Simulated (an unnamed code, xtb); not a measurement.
## Loss of C2H2: C5H6 → C3H4 + C2H2

Species: C5H6 (Cyclopropylacetylene) `C#CC1CC1`, singlet; C3H4 (allene) `C=C=C`, singlet; C2H2 (acetylene) `C#C`, singlet. 

Shapes, held fixed at every level: PBE0-D4/def2-TZVP. Programs: unnamed code, xtb 6.7.1. The zero-point and thermal change to 298 K, harmonic and unscaled (PBE0-D4/def2-TZVP), is -17.0 kJ/mol.

| level | kind | ΔH(298 K) (kJ/mol) | less CCSD(T)/CBS estimate | core time (sum over the molecules) |
| --- | --- | --- | --- | --- |
| GFN0-xTB | semi-empirical | +69.6 | -51.7 | – |
| B3LYP-D4/def2-TZVPP | global hybrid | +107.7 | -13.6 | 16 s |
| wB97M-V/def2-TZVPP | range-separated hybrid | +127.4 | +6.1 | 43 s |
| wB97X-V/def2-TZVPP | range-separated hybrid | +145.6 | +24.3 | 30 s |
| B2PLYP/def2-TZVPP | double hybrid | +111.2 | -10.1 | 21 s |
| MP2/def2-SVP | perturbation theory | +161.0 | +39.7 | – |
| CCSD/def2-SVP | coupled cluster or CI | +136.4 | +15.1 | – |
| CCSD(T)/def2-TZVPP | coupled cluster or CI | +121.4 | +0.1 | 5.3 min |
| CCSD(T)/CBS estimate | coupled cluster or CI | +121.3 | 0.0 | 14 min |

The highest level, CCSD(T)/CBS estimate, gives ΔH(298 K) = +121.3 kJ/mol; the levels span +69.6 to +161.0. The column of differences is taken from that level and isn't an error. No measured value is set beside it here. The CBS estimate extrapolates MP2 from def2-TZVPP and def2-QZVPP and adds CCSD(T) − MP2 in the triple-zeta set, cores frozen. Core time is wall time times threads, on shared x86 and Arm servers, and rough.

Run times: PBE0-D4/def2-TZVP vibrational analysis in the unnamed code (3 runs, 4 to 11 atoms), 6 to 94 s each on 2 to 4 threads. Some hosts were shared, so the times are rough. The unnamed code was a development build.
